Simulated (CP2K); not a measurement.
# Si2NH6 (SMILES N[SiH][SiH3]) at PM3

What is the vertical ionisation energy of Si2NH6 at PM3? 

The results are computed with CP2K 2026.2.

2 further runs of the same task are left out: 2 set aside as unsound or not needed.

**1. Starting point**

Si2NH6 has 9 atoms, charge 0, and is taken as a doublet. SMILES: `N[SiH][SiH3]`. The shape is that of a PBE0-D4/def2-TZVP optimisation. This is one conformer, not always the lowest.

Bond lengths: N1–Si2 1.725 Å, Si2–Si3 2.338 Å, N1–H4 1.007 Å, N1–H5 1.007 Å, Si2–H6 1.494 Å, Si3–H7 1.491 Å, Si3–H8 1.490 Å, Si3–H9 1.488 Å. Some angles: N1–Si2–Si3 110.8°, N1–Si2–H6 105.7°, Si3–Si2–H6 112.7°, Si2–N1–H4 121.0°, Si2–N1–H5 120.5°, Si2–Si3–H7 114.8°, Si2–Si3–H8 108.4°, Si2–Si3–H9 108.6°, H4–N1–H5 111.4°, H7–Si3–H8 107.8°.

**2. A single-point energy at PM3**

Contents of molecule.inp:

```
&GLOBAL
 PROJECT_NAME molecule
 RUN_TYPE ENERGY
 PRINT_LEVEL MEDIUM
&END

&FORCE_EVAL
 METHOD QS
 &DFT
  CHARGE 0
  MULTIPLICITY 2
  UKS T
  &QS
   METHOD PM3
   EPS_DEFAULT 1.0E-10
   &SE
    &COULOMB
     CUTOFF [angstrom] 50
     RC_RANGE [angstrom] 0
    &END
    &EXCHANGE
     CUTOFF [angstrom] 50
     RC_RANGE [angstrom] 0
    &END
   &END
  &END
  &POISSON
   PERIODIC NONE
   POISSON_SOLVER ANALYTIC
  &END
  &SCF
   SCF_GUESS ATOMIC
   EPS_SCF 1.0E-06
   MAX_SCF 40
   &OT ON
    MINIMIZER DIIS
    PRECONDITIONER FULL_SINGLE_INVERSE
   &END
   &OUTER_SCF
    EPS_SCF 1.0E-06
    MAX_SCF 8
   &END
  &END
  &PRINT
   &MOMENTS
    PERIODIC F
    REFERENCE COM
    MAX_MOMENT 1
   &END
   &MO_CUBES
    NLUMO 5
    NHOMO -1
    WRITE_CUBE F
   &END
   &HIRSHFELD OFF
   &END
  &END
 &END
 &SUBSYS
  &CELL
   ABC [angstrom] 11.3 12.3 12.4
   PERIODIC NONE
  &END
  &COORD
   N      4.559000     7.047750     4.546050
   Si     4.946500     7.109550     6.226250
   Si     5.986900     5.130450     6.909850
   H      4.002400     6.297350     4.169650
   H      4.438200     7.896750     4.017350
   H      5.820700     8.309550     6.395550
   H      7.297600     4.853550     6.254550
   H      5.076700     3.990450     6.607150
   H      6.192400     5.185550     8.382650
  &END
 &END
&END
```

On the command line:

```bash
OMP_NUM_THREADS=1 cp2k.psmp molecule.inp > molecule.out
```

The program printed:

```text
CP2K| version string:                                       CP2K version 2026.2
[...]
 GLOBAL| Method name                                                        CP2K
[...]
 GLOBAL| Run type                                                         ENERGY
[...]
                             - Atoms:                                          9
[...]
                             - Spherical basis functions:                     18
[...]
 Number of electrons:                                                         10
[...]
     1 OT DIIS     0.80E-01    0.0     0.16079671       -11.8505322864 -1.19E+01
[...]
    40 OT DIIS     0.80E-01    0.0     0.00000094       -14.6532277388 -1.25E-10
  *** SCF run converged in    40 steps ***
  Core-core repulsion energy [eV]:                            722.98222051035964
  Core Hamiltonian energy [eV]:                              -576.76814932452032
  Two-electron integral energy [eV]:                        -1089.89735184961205
  Electronic energy [eV]:                                   -1121.71682524932635
  Total energy [eV]:                                         -398.73460473896677
  Atomic reference energy [eV]:                               399.48688094346738
  Heat of formation [kcal/mol]:                                17.34790277115676
[...]
 SE_DIPOLE| Moment [Debye]          0.68588708      -0.54643317       1.87487617
 SE_DIPOLE| Derivative [a.u.]       0.00000000       0.00000000       0.00000000
 *** WARNING in qs_scf_post_se.F:140 :: Printing of MO cube files not ***
 *** implemented for Semi-Empirical method.                           ***
 ENERGY| Total FORCE_EVAL ( QS ) energy [hartree]            -14.653227738834602
[...]
```

Run time: 1.1 s. Hardware: 1 thread of Arm Neoverse V2, shared host.

**3. The singlet cation**

Contents of molecule.inp:

```
&global
   project molecule
   run_type ENERGY
   print_level MEDIUM
&end global

&force_eval
   method QS
   &dft
      charge 1
      &qs
         method PM3
         eps_default 1.0E-10
         &se
            &coulomb
               cutoff [angstrom] 50
               rc_range [angstrom] 0
            &end coulomb
            &exchange
               cutoff [angstrom] 50
               rc_range [angstrom] 0
            &end exchange
         &end se
      &end qs
      ! isolated system
      &poisson
         periodic NONE
         poisson_solver ANALYTIC
      &end poisson
      &scf
         scf_guess ATOMIC
         eps_scf 1.0E-06
         max_scf 40
         &ot
            minimizer DIIS
            preconditioner FULL_SINGLE_INVERSE
         &end ot
         &outer_scf
            eps_scf 1.0E-06
            max_scf 8
         &end outer_scf
      &end scf
      ! extra output
      &print
         &moments
            periodic F
            reference COM
            max_moment 1
         &end moments
         &mo_cubes
            nlumo 5
            nhomo -1
            write_cube F
         &end mo_cubes
         &hirshfeld OFF
         &end hirshfeld
      &end print
   &end dft
   &subsys
      ! vacuum box
      &cell
         abc 11.3 12.3 12.4
         periodic NONE
      &end cell
      &coord
         N      4.559000     7.047750     4.546050
         Si     4.946500     7.109550     6.226250
         Si     5.986900     5.130450     6.909850
         H      4.002400     6.297350     4.169650
         H      4.438200     7.896750     4.017350
         H      5.820700     8.309550     6.395550
         H      7.297600     4.853550     6.254550
         H      5.076700     3.990450     6.607150
         H      6.192400     5.185550     8.382650
      &end coord
   &end subsys
&end force_eval
```

On the command line:

```bash
OMP_NUM_THREADS=1 cp2k.psmp -i molecule.inp > molecule.out 2>&1
```

The program printed:

```text
CP2K| version string:                                       CP2K version 2026.2
[...]
 GLOBAL| Method name                                                        CP2K
[...]
 GLOBAL| Run type                                                         ENERGY
[...]
                             - Atoms:                                          9
[...]
                             - Spherical basis functions:                     18
[...]
 Number of electrons:                                                         18
[...]
     1 OT DIIS     0.80E-01    0.0     0.33268935       -11.4843558624 -1.15E+01
[...]
    17 OT DIIS     0.80E-01    0.0     0.00000067       -14.3878018781 -6.54E-11
  *** SCF run converged in    17 steps ***
  Core-core repulsion energy [eV]:                            722.98222051035964
  Core Hamiltonian energy [eV]:                              -552.55901319678003
  Two-electron integral energy [eV]:                        -1123.87041414117857
  Electronic energy [eV]:                                   -1114.49422026736920
  Total energy [eV]:                                         -391.51199975700973
  Atomic reference energy [eV]:                               399.48688094346738
  Heat of formation [kcal/mol]:                               183.90514362478879
[...]
 SE_DIPOLE| Moment [Debye]          2.78275700      -2.62028206       1.51822941
 SE_DIPOLE| Derivative [a.u.]       0.00000000       0.00000000       0.00000000
 *** WARNING in qs_scf_post_se.F:140 :: Printing of MO cube files not ***
 *** implemented for Semi-Empirical method.                           ***
 ENERGY| Total FORCE_EVAL ( QS ) energy [hartree]            -14.387801878098127
[...]
```

It took 0.52 s on 1 thread of Arm Neoverse V2, shared host.

**4. Summary of results**

At PM3:

| quantity | value |
| --- | --- |
| doublet Si2NH6: total energy | -14.65323 Eh |
| doublet Si2NH6: dipole moment | 2.07 D |
| doublet Si2NH6: heat of formation | 17.3 kcal/mol |
| singlet cation: total energy | -14.38780 Eh |
| singlet cation: heat of formation | 183.9 kcal/mol |
| vertical ionisation energy (to the singlet cation) | 7.223 eV |

**Reading.** Removing an electron at fixed nuclei costs 7.22 eV (167 kcal/mol). Only the singlet of the ionised species was computed; a triplet could lie lower.
